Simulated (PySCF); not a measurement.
Static response to an electric field

Compound: C₂H₄FNS.
Geometry (PBE0-D3(BJ)/def2-SVP, Å), atoms numbered from 1 in this order:
```
atom  x, y, z in Å
N1     1.139   -0.655    0.255
C2     0.260    0.329    0.445
S3     0.401    1.548    1.541
C4    -0.950    0.261   -0.455
F5    -0.895   -0.817   -1.310
H6     0.957   -1.367   -0.443
H7     1.973   -0.689    0.827
H8    -1.853    0.183    0.170
H9    -1.010    1.190   -1.042
```

Level: PBE0/def2-SVPD (PySCF), static field, nuclei fixed, core orbitals frozen in the response. The polarisability tensor in these axes (au):

```
x   54.84 -4.66  5.15
y   -4.66 63.79 14.53
z    5.15 14.53 57.51
```

Problem. What are the eigenvalues, a third of the trace, and Δα (Δα² = ½Σ(αi − αj)² over the three pairs)?

Solution. Principal values 42.03, 58.59 and 75.52 au; mean 58.71 au = 8.70 Å³ = 9.68 × 10⁻⁴⁰ C²·m²/J; Δα = 29.01 au (49 % of the mean).

Problem. What is the dipole moment, and where does it point?

Solution. (0.57, -2.47, -1.56) D, 2.98 D in size, pointing from the negative to the positive side. Measured along this direction, the outermost atoms are S3 at the negative end and H6 at the positive end.

Problem. Along which axes do the principal values lie, and how far do the nuclei extend along each?

Solution. Largest value along (-0.02, 0.78, 0.62), where the nuclei span 3.60 Å; middle along (0.88, -0.28, 0.38), 3.87 Å; least along (-0.48, -0.56, 0.68), 1.79 Å. The strongest response doesn't lie along the longest of the three spans.

Problem. Refractivity n − 1 of an ideal gas of it at 350 K and 1 atm, from the electronic α?

Solution. N = p/kT = 2.0968 × 10¹⁹ cm⁻³, so n − 1 = 2π × N × 8.70 × 10⁻²⁴ cm³ = 1146 × 10⁻⁶ at long wavelengths, for an ideal gas.

Problem. What depolarisation ratio follows for Rayleigh scattering of linearly polarised light, taking the static tensor?

Solution. ρ = 3Δα²/(45ᾱ² + 4Δα²) = 2524.1/(155119 + 3365.5) = 0.0159.

Problem. Give the eigenvalues of the traceless quadrupole moment Θ = ½Σq(3rr − r²1), origin at the centre of nuclear charge.

Solution. -10.27, -0.19, 10.46 D·Å. The values depend on the origin, since the dipole doesn't vanish. The electronic extent ⟨r²⟩ about the same centre is 566 bohr², a root-mean-square distance of 1.82 Å for the 48 electrons.

Problem. Molar refractivity from α?

Solution. Lorentz–Lorenz: R = (4π/3)N_A α = 2.5225 cm³/(mol·Å³) × 8.70 Å³ = 21.9 cm³/mol, in the limit of long wavelengths.

The structure is a single PBE0-D3(BJ)/def2-SVP conformer in the gas phase; no vibrational or solvent corrections.

The TDDFT PBE0/def2-SVPD run behind this (9 atoms in its input) took 42 s (wall time) on one thread (processor not recorded).
